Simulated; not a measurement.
in.yaml

```yaml
crystal:
  periodic: [false, false, false]
  atoms:
    - {symbol: Br, position_ang: [0.000000, 0.000000, -1.407867]}
    - {symbol: H, position_ang: [0.000000, 0.000000, 0.012733]}
    - {symbol: H, position_ang: [0.000000, 0.000000, 1.395133]}
basis:
  gaussian: {orbitals: "6-31G*"}
magnetization: {spin_polarized: false, initial_magnetization: 1}
correlation: {method: ccsd_t, frozen_orbitals: {Br: 0}}
accuracy: high
output: {forces: true}
```

```sh
$ dft run in.yaml --threads 1 --pin off --events-out ev --progress --plain --max-ram 2393MiB
```

**Question.** What does the program do with this input?

**Answer.** Refused. The input was made wrong on purpose (wrong frozen-orbital counts), so the run isn't a sound calculation of what was asked.
```
Error: "frozen_orbitals" has no count for H
```

Run time: the CCSD(T)/6-31G* run behind this (3 atoms in its input) lasted 0.06 s of wall time on one thread of Arm Neoverse V1. The host was shared, so the time is rough. The program was a development build.
